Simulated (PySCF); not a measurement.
# CH (SMILES [CH]) at UPBE/def2-TZVPPD

What is the vertical doublet–quartet gap of CH at UPBE/def2-TZVPPD? Input form: a Python script.

The calculation is run with PySCF 2.14.0.

9 further runs of the same task are left out: 1 that didn't finish, 8 set aside as unsound or not needed.

**1. Starting point**

CH: 2 atoms, total charge 0, spin state doublet. As SMILES, `[CH]`. Geometry: relaxed at GFN2-xTB.

Bond lengths: C1–H2 1.114 Å.

**2. The energy at UPBE/def2-TZVPPD**

input.py

```python
from pyscf import gto, dft

mol = gto.M(
    atom='C 0.000000 0.000000 0.000000; H 0.000000 0.000000 1.114340',
    basis='def2-tzvppd',
    verbose=3,
    spin=1,
    max_memory=1860,
)

ks = dft.UKS(mol, xc='pbe')
ks.conv_tol = 1e-10
ks.grids.level = 5
ks.kernel()
if not ks.converged:
    ks = ks.newton().run(ks.mo_coeff, ks.mo_occ)

energy = ks.e_tot
print(f'total energy: {energy:.8f} hartree')
```

On the command line:

```console
OMP_NUM_THREADS=1 python input.py
```

Output:

```text
WARN: HOMO -0.167788564249644 >= LUMO -0.167788564249637

converged SCF energy = -38.430472781915  <S^2> = 0.75297959  2S+1 = 2.0029774
total energy: -38.43047278 hartree
```

It took 3.9 s on 1 thread of Arm Neoverse V1, shared host; peak memory 0.27 GiB.

**3. The quartet, same level**

run.py

```python
from pyscf import gto, dft

mol = gto.M(
    atom='C 0.000000 0.000000 0.000000; H 0.000000 0.000000 1.114340',
    basis='def2-tzvppd',
    max_memory=1860,
    spin=3,
    verbose=3,
)

mf = dft.UKS(mol)
mf.xc = 'pbe'
mf.conv_tol = 1e-10
mf.grids.level = 5
mf.kernel()
if not mf.converged:
    mf = mf.newton().run(mf.mo_coeff, mf.mo_occ)

e_final = mf.e_tot
print('Final energy', e_final)
```

On the command line:

```console
OMP_NUM_THREADS=1 python run.py
```

Output:

```text
WARN: HOMO -0.167788564249604 >= LUMO -0.281907306892144

converged SCF energy = -38.4077964471719  <S^2> = 3.751529  2S+1 = 4.0007644
Final energy -38.40779644717192
```

Wall time 3.6 s (1 thread of Arm Neoverse V1, shared host); peak memory 0.27 GiB.

**4. Results**

At UPBE/def2-TZVPPD:

| quantity | value |
| --- | --- |
| doublet: total energy | -38.43047 Eh |
| doublet: dipole moment | 1.43 D |
| doublet: HOMO energy (highest over α and β) | -5.92 eV |
| doublet: LUMO energy (lowest over α and β) | -5.34 eV |
| doublet: ⟨S²⟩ | 0.753 |
| quartet: total energy | -38.40780 Eh |
| quartet: dipole moment | 0.67 D |
| quartet: HOMO energy (highest over α and β) | -6.03 eV |
| quartet: LUMO energy (lowest over α and β) | -5.10 eV |
| quartet: ⟨S²⟩ | 3.752 |
| vertical energy of the quartet above the doublet | 0.617 eV |

In words: At this shape the quartet lies 0.62 eV (14.2 kcal/mol) above the doublet.
